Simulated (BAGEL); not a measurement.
# B3LYP/6-31G(d) (density fitting with cc-pvqz-jkfit, spherical functions) run of C4H10S (2-methyl-2-propanethiol)

Aim: the energy change on altering one bond length of C4H10S (2-methyl-2-propanethiol) at B3LYP/6-31G* (density fitting with cc-pvqz-jkfit, spherical functions), from 2 runs. 

The results are computed with BAGEL 1.2.2.

3 further runs of the same task are left out: 3 set aside as unsound or not needed. Runs told in other sessions of the task aren't counted.

### 1 The system as given

C4H10S has 15 atoms, charge 0, and is taken as a singlet. As SMILES, `CC(C)(C)S`. The shape is that of a PBE0-D4/def2-TZVP optimisation. This is one conformer, not always the lowest.

Bond lengths: C1–C2 1.521 Å, C2–C3 1.524 Å, C2–C4 1.521 Å, C2–S5 1.836 Å, C1–H6 1.091 Å, C1–H7 1.093 Å, C1–H8 1.095 Å, C3–H9 1.092 Å, C3–H10 1.092 Å, C3–H11 1.093 Å, C4–H12 1.095 Å, C4–H13 1.091 Å, C4–H14 1.093 Å, S5–H15 1.343 Å. Some angles: C1–C2–C3 110.4°, C1–C2–C4 110.7°, C1–C2–S5 110.1°, C3–C2–C4 110.4°, C3–C2–S5 105.1°, C4–C2–S5 110.1°, C2–C1–H6 111.0°, C2–C1–H7 111.2°, C2–C1–H8 110.0°, C2–C3–H9 111.2°.

### 2 The energy at B3LYP/6-31G(d) (density fitting with cc-pvqz-jkfit, spherical functions)

job.json

```json
{ "bagel" : [

{
  "title" : "molecule",
  "basis" : "6-31gs.json",
  "df_basis" : "cc-pvqz-jkfit",
  "angstrom" : "true",
  "geometry" : [
    { "atom" : "C", "xyz" : [   -1.294560,    0.271770,    0.558460 ] },
    { "atom" : "C", "xyz" : [    0.117550,    0.180400,   -0.000410 ] },
    { "atom" : "C", "xyz" : [    1.065180,   -0.394480,    1.045110 ] },
    { "atom" : "C", "xyz" : [    0.142770,   -0.669650,   -1.261950 ] },
    { "atom" : "S", "xyz" : [    0.763880,    1.861190,   -0.359340 ] },
    { "atom" : "H", "xyz" : [   -1.320920,    0.889740,    1.457310 ] },
    { "atom" : "H", "xyz" : [   -1.980960,    0.705210,   -0.172720 ] },
    { "atom" : "H", "xyz" : [   -1.662210,   -0.728010,    0.812930 ] },
    { "atom" : "H", "xyz" : [    1.069950,    0.214040,    1.952100 ] },
    { "atom" : "H", "xyz" : [    2.086870,   -0.453240,    0.663460 ] },
    { "atom" : "H", "xyz" : [    0.743520,   -1.404280,    1.314200 ] },
    { "atom" : "H", "xyz" : [   -0.201170,   -1.684750,   -1.036700 ] },
    { "atom" : "H", "xyz" : [    1.151250,   -0.729060,   -1.674200 ] },
    { "atom" : "H", "xyz" : [   -0.514930,   -0.255640,   -2.029860 ] },
    { "atom" : "H", "xyz" : [   -0.166220,    2.196760,   -1.268390 ] }
  ]
},
{ "title" : "ks", "xc_func" : "b3lyp" },
{ "title" : "print", "file" : "orbitals.molden", "orbitals" : "true" }

]}
```

The basis set 6-31G* is read from a file made from the Basis Set Exchange's data (not shown).

Launch:

```sh
$ BAGEL_NUM_THREADS=1 BAGEL job.json > job.out
```

The log of the run:

```text
* using 1 threads per process

  ===============================================================
  ===============================================================

  *** Geometry ***

  { "atom" : "C", "xyz" : [     -2.446364,      0.513571,      1.055336 ] },
  { "atom" : "C", "xyz" : [      0.222137,      0.340907,     -0.000775 ] },
  { "atom" : "C", "xyz" : [      2.012898,     -0.745459,      1.974972 ] },
  { "atom" : "C", "xyz" : [      0.269796,     -1.265455,     -2.384740 ] },
  { "atom" : "S", "xyz" : [      1.443524,      3.517139,     -0.679054 ] },
  { "atom" : "H", "xyz" : [     -2.496177,      1.681365,      2.753917 ] },
[... 7 lines of this table left out ...]
  { "atom" : "H", "xyz" : [     -0.973077,     -0.483090,     -3.835879 ] },
  { "atom" : "H", "xyz" : [     -0.314110,      4.151275,     -2.396910 ] },

  Number of auxiliary basis functions:     1082

  Since a DF basis is specified, we compute 2- and 3-index integrals:
    o Being stored without compression. Storage requirement is 0.076 GB

  Number of basis functions:       94
  Number of electrons      :       50

    * METHOD: MOLECULE                             2.27

  *** Kohn-Sham DFT ***

    * Removing 32271 points whose weight is below 1.00e-10
    * Grid points: 191319

  === Nuclear Repulsion ===
   245.9405914880

       - DIIS with orbital gradients will be used.

  === KS iteration (b3lyp / 6-31gs.json) ===
      0       -484.20221519          0.13492816           1.28
      1       -425.27599375          0.17012624           1.19
      2       -457.07239407          0.13798361           1.20
      3       -532.27847323          0.13108158           1.22
      4       -547.12314982          0.07636812           1.21
      5       -546.66453846          0.08036584           1.20
[... 14 lines of this table left out ...]
     20       -556.63652594          0.00000002           1.19
     21       -556.63652594          0.00000001           1.20
    * SCF iteration converged.

    * Permanent dipole moment:
           (    0.438699,     0.544282,     0.065188) a.u.

    * METHOD: KS                                  28.79

    * METHOD: PRINT                                0.02

  ===============================================================
```

Run time: 32 s. Hardware: 1 thread of Intel Xeon Platinum 8259CL at 2.50GHz (Skylake/Cascade Lake), shared host; peak memory 0.84 GiB.

### 3 The distorted shape at the same level

calc.json

```json
{ "bagel" : [

{
  "title" : "molecule",
  "basis" : "6-31gs.json",
  "df_basis" : "cc-pvqz-jkfit",
  "angstrom" : true,
  "geometry" : [
    { "atom" : "C", "xyz" : [      -1.805367,       0.301148,       0.749271 ] },
    { "atom" : "C", "xyz" : [      -0.393257,       0.209778,       0.190401 ] },
    { "atom" : "C", "xyz" : [       0.554373,      -0.365102,       1.235921 ] },
    { "atom" : "C", "xyz" : [      -0.368037,      -0.640272,      -1.071139 ] },
    { "atom" : "S", "xyz" : [       0.253073,       1.890568,      -0.168529 ] },
    { "atom" : "H", "xyz" : [      -1.831727,       0.919118,       1.648121 ] },
    { "atom" : "H", "xyz" : [      -2.491767,       0.734588,       0.018091 ] },
    { "atom" : "H", "xyz" : [      -2.173017,      -0.698632,       1.003741 ] },
    { "atom" : "H", "xyz" : [       0.559143,       0.243418,       2.142911 ] },
    { "atom" : "H", "xyz" : [       2.086870,      -0.453240,       0.663460 ] },
    { "atom" : "H", "xyz" : [       0.232713,      -1.374902,       1.505011 ] },
    { "atom" : "H", "xyz" : [      -0.711977,      -1.655372,      -0.845889 ] },
    { "atom" : "H", "xyz" : [       0.640443,      -0.699682,      -1.483389 ] },
    { "atom" : "H", "xyz" : [      -1.025737,      -0.226262,      -1.839049 ] },
    { "atom" : "H", "xyz" : [      -0.677027,       2.226138,      -1.077579 ] }
  ]
},

{
  "title" : "ks",
  "xc_func" : "b3lyp"
},

{
  "title" : "print",
  "file" : "orbitals.molden",
  "orbitals" : true
}

]}
```

The basis set 6-31G* is read from a file made from the Basis Set Exchange's data (not shown).

Launch:

```sh
$ BAGEL_NUM_THREADS=1 BAGEL calc.json > calc.out
```

The log of the run:

```text
* using 1 threads per process

  ===============================================================
  ===============================================================

  *** Geometry ***

  { "atom" : "C", "xyz" : [     -3.411649,      0.569087,      1.415917 ] },
  { "atom" : "C", "xyz" : [     -0.743148,      0.396423,      0.359806 ] },
  { "atom" : "C", "xyz" : [      1.047613,     -0.689943,      2.335552 ] },
  { "atom" : "C", "xyz" : [     -0.695489,     -1.209939,     -2.024159 ] },
  { "atom" : "S", "xyz" : [      0.478239,      3.572656,     -0.318474 ] },
  { "atom" : "H", "xyz" : [     -3.461462,      1.736881,      3.114497 ] },
[... 7 lines of this table left out ...]
  { "atom" : "H", "xyz" : [     -1.938362,     -0.427573,     -3.475299 ] },
  { "atom" : "H", "xyz" : [     -1.279396,      4.206791,     -2.036329 ] },

  Number of auxiliary basis functions:     1082

  Since a DF basis is specified, we compute 2- and 3-index integrals:
    o Being stored without compression. Storage requirement is 0.076 GB

  Number of basis functions:       94
  Number of electrons      :       50

    * METHOD: MOLECULE                             2.82

  *** Kohn-Sham DFT ***

    * Removing 31630 points whose weight is below 1.00e-10
    * Grid points: 191960

  === Nuclear Repulsion ===
   244.0745246152

       - DIIS with orbital gradients will be used.

  === KS iteration (b3lyp / 6-31gs.json) ===
      0       -484.39179323          0.13387686           1.50
      1       -425.64200937          0.16716345           1.88
      2       -457.84285375          0.13746019           1.24
      3       -531.92287865          0.13312184           1.41
      4       -548.06153668          0.07105504           1.77
      5       -549.62020378          0.06706164           1.37
[... 15 lines of this table left out ...]
     21       -556.56300723          0.00000003           1.26
     22       -556.56300723          0.00000001           1.25
    * SCF iteration converged.

    * Permanent dipole moment:
           (    0.677835,     0.499771,     0.026834) a.u.

    * METHOD: KS                                  35.67

    * METHOD: PRINT                                0.02

  ===============================================================
```

Wall time 39 s (1 thread of Intel Xeon Platinum 8259CL at 2.50GHz (Skylake/Cascade Lake), shared host); peak memory 0.85 GiB.

### 4 Outcome

At B3LYP/6-31G* (density fitting with cc-pvqz-jkfit, spherical functions):

| quantity | value |
| --- | --- |
| first shape: total energy | -556.63653 Eh |
| first shape: dipole moment | 1.78 D |
| first shape: HOMO energy | -6.29 eV |
| first shape: LUMO energy | 0.76 eV |
| first shape: HOMO–LUMO gap | 7.06 eV |
| distorted shape: total energy | -556.56301 Eh |
| distorted shape: dipole moment | 2.14 D |
| distorted shape: HOMO energy | -6.32 eV |
| distorted shape: LUMO energy | -0.08 eV |
| distorted shape: HOMO–LUMO gap | 6.24 eV |
| energy change with the C3–H10 bond stretched from 1.092 to 1.638 Å | 2.001 eV |

What this shows: With the C3–H10 bond stretched from 1.092 to 1.638 Å the energy rises by 2.00 eV (193 kJ/mol). The first shape isn't relaxed at this level, so the change isn't measured from a minimum.
